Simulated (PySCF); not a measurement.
Cards and structures have been mixed up. Pair them.

Structures:
1. `N#[N+][O-]`
2. `CN[Si@](P)(O[SiH3])N([SiH3])[SiH3]`
3. `CS[Si@H](N)N[SiH3]`
4. `ClC1=C2C=CSC2=CC=C1`
5. `C1=C[SiH2]C=C[SiH2]1`
6. `[F][Ti]([F])([F])[F]`

Card P (geometry PBE0-D3(BJ)/def2-SVP):
* Rotational constants A, B, C: 0.666, 0.616, 0.557 GHz
* Static isotropic polarisability (PBE0/def2-SVPD): 160.5 au
* Lowest singlet excitation (TDDFT PBE0/def2-SVPD): 5.68 eV (218 nm, f = 0.004)
* Isotropic shieldings of nuclei other than C and H, by class (GIAO CAM-B3LYP/pcSseg-1): 223 (1 N), 239 (1 N), 282 (1 O), 357 (1 Si), 386 (1 Si), 391 (2 Si), 577 (1 P) ppm
* Vertical ionisation energy (ΔSCF PBE0/def2-SVPD): 8.42 eV
* 13C chemical shifts (computed TMS as zero) by class (GIAO CAM-B3LYP/pcSseg-1): 28.5 (1 C) ppm
* Lowest triplet excitation (Tamm–Dancoff) (TDA PBE0/def2-SVPD): 5.33 eV

Card Q (geometry PBE0-D3(BJ)/def2-SVP):
* Rotational constant B (linear): 12.776 GHz
* Static isotropic polarisability (CAM-B3LYP/def2-SVPD): 18.6 au
* Isotropic shieldings of nuclei other than C and H, by class (GIAO HF/pcSseg-2): -29 (1 N), 71 (1 N), 187 (1 O) ppm
* Point group: C∞v
* Strongest line among the 10 lowest singlet transitions (TDDFT CAM-B3LYP/def2-SVPD): S6 at 10.46 eV (119 nm, f = 0.566)
* Largest of the computed one-bond spin–spin couplings (means over like bonds) (B3LYP/pcJ-1): 17O–15N -52.5, 15N–15N -6.0 Hz
* Vertical ionisation energy (ΔSCF CAM-B3LYP/def2-SVPD): 13.04 eV

Card R (geometry PBE0-D3(BJ)/def2-SVP):
- Rotational constants A, B, C: 2.549, 1.076, 0.907 GHz
- Static isotropic polarisability (PBE0/def2-SVPD): 103.1 au
- Strongest line among the 10 lowest singlet transitions (TDDFT PBE0/def2-SVPD): S4 at 6.39 eV (194 nm, f = 0.040)
- HOMO energy (PBE0/def2-SVPD): -6.77 eV
- Vertical ionisation energy (ΔSCF PBE0/def2-SVPD): 8.65 eV
- Isotropic shieldings of nuclei other than C and H, by class (GIAO PBE0/pcSseg-1): 240 (1 N), 244 (1 N), 363 (1 Si), 409 (1 Si), 642 (1 S) ppm

Card S (geometry PBE0-D3(BJ)/def2-SVP):
- Rotational constants A, B, C: 3.498, 2.182, 1.387 GHz
- Static isotropic polarisability (wB97X-D/def2-SVPD): 97.4 au
- 13C chemical shifts (computed TMS as zero) by class (GIAO B97-2/pcSseg-2): 155.7 (4 C) ppm
- Lowest triplet excitation (Tamm–Dancoff) (TDA wB97X-D/def2-SVPD): 4.11 eV
- Dipole moment (wB97X-D/def2-SVPD): 0.05 D
- Isotropic shieldings of nuclei other than C and H, by class (GIAO B97-2/pcSseg-2): 420 (2 Si) ppm
- HOMO energy (wB97X-D/def2-SVPD): -9.56 eV

Card T (geometry PBE0-D3(BJ)/def2-SVP):
* Rotational constants A, B, C: 1.724, 0.851, 0.570 GHz
* Static isotropic polarisability (wB97X-D/def2-SVPD): 123.4 au
* Lowest singlet excitation (TDDFT wB97X-D/def2-SVPD): 4.74 eV (262 nm, f = 0.082)
* HOMO energy (wB97X-D/def2-SVPD): -8.20 eV
* Dipole moment (wB97X-D/def2-SVPD): 1.08 D
* Strongest line among the 6 lowest singlet transitions (TDDFT wB97X-D/def2-SVPD): S4 at 5.79 eV (214 nm, f = 0.380)

Card U (geometry PBE0-D3(BJ)/def2-SVP):
* Rotational constants A, B, C: 3.356, 3.351, 3.346 GHz
* Static isotropic polarisability (wB97X-D/def2-SVPD): 32.1 au
* Point group: Td
* Core binding energies (ΔSCF SCAN, pcX-2 on the ionised atom (unc-x2c-TZVPall on a metal), pcseg-1 elsewhere, spin-free X2C, 2p3/2 from a spin–orbit splitting computed afterwards within the 2p shell): Ti2p3/2 466.8, F1s 692.9 (×4) eV
* Lowest singlet excitation (TDDFT wB97X-D/def2-SVPD): 7.51 eV (165 nm, f = 0.000 summed over 3 states within 0.01 eV)

Each SMILES stands for a single optimised conformer of the isolated species, non-relativistic unless stated; the electronic structure was computed with PySCF and density fitting. Metal 2p energies of this one-determinant scheme are less reliable than its 1s energies. NMR classes are plain means over equivalent atoms (diastereotopic ones count apart unless rotation or inversion swaps them), as if these changed places fast.

Task: Which card belongs to which structure?

Result: P = 2, Q = 1, R = 3, S = 5, T = 4, U = 6. What ties each card to its structure:
- 1 (card Q), N2O, monoisotopic mass 44.0 u, 3 heavy atoms: point group C∞v; a linear rotor with B = 12.776 GHz, the highest such constant on the cards; polarisability 18.6 au for 22 electrons.
- 2 (card P), CH15N2OPSi4, monoisotopic mass 214.0 u, 9 heavy atoms: 1 C in 1 class; an asymmetric top with C = 0.557 GHz, the lowest such constant on the cards; polarisability 160.5 au for 114 electrons.
- 3 (card R), CH10N2SSi2, monoisotopic mass 138.0 u, 6 heavy atoms: an asymmetric top with C = 0.907 GHz; polarisability 103.1 au for 74 electrons.
- 4 (card T), C8H5ClS, monoisotopic mass 168.0 u, 10 heavy atoms: an asymmetric top with C = 0.570 GHz; polarisability 123.4 au for 86 electrons; dipole 1.08 D.
- 5 (card S), C4H8Si2, monoisotopic mass 112.0 u, 6 heavy atoms: 4 C in 1 class; an asymmetric top with C = 1.387 GHz; polarisability 97.4 au for 60 electrons; dipole 0.05 D.
- 6 (card U), TiF4, monoisotopic mass 123.9 u, 5 heavy atoms: core lines of F and Ti; point group Td; a spherical top (constants that symmetry makes equal differ by optimisation noise) with C = 3.346 GHz; polarisability 32.1 au for 58 electrons.

Timing: 18 timed runs behind this (inputs of 3 to 24 atoms) took 0.84 s to 17 min of wall time each (median 72 s), on one thread of various Arm Neoverse and Intel Xeon processors (where recorded). Of these: HF/pcSseg-2 NMR shielding (3 atoms), 0.84 s; TDDFT CAM-B3LYP/def2-SVPD (3 atoms), 3.1 s; PBE0/pcSseg-1 NMR shielding (16 atoms), 17 s; B97-2/pcSseg-2 NMR shielding (14 atoms), 1.8 min; TDDFT wB97X-D/def2-SVPD (3 runs, 5 to 15 atoms), 14 s to 2.5 min each; TDDFT PBE0/def2-SVPD (2 runs, 16 to 24 atoms), 3.1 to 17 min each. This isn't a like-for-like benchmark. Some hosts were shared with other jobs, which can slow a run.
